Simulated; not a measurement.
Input file for the program: R-SVWN5/def2-TZVPPD on CF4 (SMILES FC(F)(F)F). Files ending in .json are basis or fitting sets from the Basis Set Exchange.

Input:
```yaml
crystal:
  periodic: [false, false, false]
  atoms:
    - {symbol: F, position_ang: [-0.70530000, 1.00706946, 0.34583593]}
    - {symbol: C, position_ang: [-0.00977418, -0.00812218, -0.14827193]}
    - {symbol: F, position_ang: [-0.01404889, 0.05740400, -1.47300573]}
    - {symbol: F, position_ang: [1.23901705, 0.05469303, 0.29271550]}
    - {symbol: F, position_ang: [-0.55898065, -1.15088893, 0.23904282]}
basis:
  gaussian:
    orbitals: def2-TZVPPD.json
hamiltonian:
  xc: {name: SVWN5}
scf: {lower_state_search: off}
```

Program output:

```
WARN dft: RAYON_NUM_THREADS=1 ignored (pool sized by the plan → 1); use --threads N
Functional definition: SVWN5
these checks for a lower state are left out or cut short: stability, starts, cluster_reference, orbital_swaps, neighbouring_geometries, increment
integrals: 0.10 GiB planned
962 factors; their error is unknown
mean field: 0.76 GiB planned
mean field evaluation 1: about -11830.6796 eV, gradient 4.4e1 eV
mean field evaluation 2: about -11825.6044 eV, gradient 7.8e1 eV
mean field evaluation 4: about -11832.9916 eV, gradient 1.4e0 eV
mean field evaluation 8: about -11832.9828 eV, gradient 3.0e-1 eV
mean field evaluation 16: about -11832.9829 eV, gradient 5.0e-7 eV
mean field -11832.98290786 eV, -434.8541011800 hartree, gradient 5.0e-7 eV, S^2 0.000000; 0 other end points of the search recorded, 0 dependent functions left out
reference -11832.98295962 eV, -434.8541030822 hartree; 21, 21 occupied and 176, 176 virtual orbitals, 962 factors
Total energy: -11832.98295962 eV, -434.8541030822 hartree
Checks for a lower state left out: stability, starts, cluster_reference, orbital_swaps, neighbouring_geometries, increment
```

Self-consistency was reached.

Cost: very roughly 0.7 core-seconds.
